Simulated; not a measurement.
**[GeH$_{3}$···H···CN], doublet along the distance Ge1-H5**

Starting geometry:

```yaml
atoms:
  - { symbol: Ge, position_ang: [-0.9176, 0.0000, 0.0000] }
  - { symbol: H, position_ang: [-1.4290, 1.4466, 0.0000] }
  - { symbol: H, position_ang: [-1.4290, -0.7233, 1.2528] }
  - { symbol: H, position_ang: [-1.4290, -0.7233, -1.2528] }
  - { symbol: H, position_ang: [0.6168, 0.0000, 0.0000] }
  - { symbol: N, position_ang: [3.2395, 0.0000, 0.0000] }
  - { symbol: C, position_ang: [2.0794, 0.0000, 0.0000] }
```

From there H5 is moved from one fragment to the other while all else, the fragments' distance too, stays fixed; atoms are numbered as listed. Energies are in eV, counted from the starting geometry at the same level.

Basis cc-pVDZ. Correlated methods freeze the noble-gas cores and the filled d shells of p-block atoms. Prefix R: restricted or restricted open-shell reference; prefix U: unrestricted. Active spaces: frontier = (9e, 9o) about the gap. No spin–orbit coupling is included, and no scalar relativity.

Unrestricted rows (U) aren't spin-pure: their determinants' ⟨S²⟩ exceeds S(S+1) by up to 0.28, so they mix in states of higher spin, at the starting point too. Runs in a small pair space aren't shown, since their orbitals change along the scan. A value is left out where its run failed or describes another state than the reference as far as symmetry and spin tell, or, spin-broken singlets apart, can't be checked.

Full CI isn't at hand for all of this; UCCSDT(Q) serves as the reference, and is uncertain by about the last step of the cluster series. The frozen core follows each run's orbitals, which can shift R against U totals by a few meV for light atoms and by up to 0.1 eV past Ca.

```csv
distance Ge1-H5 (Å),UCCSDT(Q),error RCCSD,error UCCSD,error RCCSD(T),error BCCD(T),error RCCSDT,error CASSCF (frontier space)
1.534,0.000,0.000,0.000,0.000,0.000,0.000,0.000
1.588,-0.148,-0.002,-0.002,-0.001,-0.001,0.000,-0.012
1.694,-0.439,-0.013,-0.012,-0.003,-0.003,0.000,-0.044
1.801,-0.721,-0.028,-0.027,-0.003,-0.005,-0.001,-0.082
1.907,-0.875,-0.042,-0.043,-0.004,-0.006,-0.001,–
```

Errors are those of relative energies. In total energy the starting point itself misses UCCSDT(Q) by: RCCSD 0.527, UCCSD 0.524, RCCSD(T) 0.073, BCCD(T) 0.075, RCCSDT 0.049, CASSCF (frontier space) 8.114 eV.

Spread of the error over the points with a reference, to 1.907 Å (largest less smallest): RCCSDT 0.001, RCCSD(T) 0.004, BCCD(T) 0.006, RCCSD 0.042, UCCSD 0.043, CASSCF (frontier space) 0.082 (4 of 5 points) eV.

Cost: 94 timed runs behind this (inputs of 7 atoms) needed 1.4 to 38 s of wall time each (median 6 s), on 1 to 2 threads of AMD EPYC 7R13, plus one NVIDIA H100 GPU for 25 of the runs. Of these: BCCD(T)/cc-pVDZ (4 runs), 6.5 to 13 s each on one thread; CCSD(T)/cc-pVDZ (10 runs), 5.5 to 27 s each on one thread; CCSDT(Q)/cc-pVDZ (10 runs), 19 to 38 s each on one NVIDIA H100 GPU, with 2 threads. Launch command of the longest: `dft run in.yaml --threads 2 --pin off --events-out ev --progress --plain --max-ram 24576MiB --backend cuda --devices 0, --max-vram 18GiB`. This isn't a like-for-like benchmark. The hosts and some GPUs were shared, and the program was a development build.
